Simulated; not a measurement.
Basis-set extrapolation for `N=C(O)Cl` (PBE0-D4/def2-TZVP geometry, frozen core). Multiplicity 1, RHF reference.

|  | def2-TZVPP | def2-QZVPP |
| --- | --- | --- |
| HF | -627.919655 | -627.939947 |
| MP2 correlation | -0.785631 | -0.849273 |
| CCSD(T) correlation | -0.841806 | not run |

Energies in hartree. Use E(X) = E(∞) + A·exp(−7.88·√X) for Hartree–Fock and E(X) = E(∞) + B·X^(−2.97) for correlation, with X = 3 and 4, and add CCSD(T) minus MP2 of the smaller set to the MP2 limit.

What is the CCSD(T) energy at the basis-set limit?

HF limit: -627.939947 + (-0.020292) × 0.13774 = -627.94274. MP2 limit: -0.849273 + (-0.063642) × 0.74074 = -0.89642. Higher-order term: -0.841806 − (-0.785631) = -0.05618. Total: -628.89534 hartree, 84.0 kcal/mol below CCSD(T)/def2-TZVPP.

Wall times of runs on this molecule (6 atoms): PBE0-D4/def2-TZVPP single point, 2 s; PBE0-D4/def2-TZVP vibrational analysis, 58 s. They ran on 2 threads of Arm Neoverse V1. The hosts were shared, so the times are rough. The program was a development build.
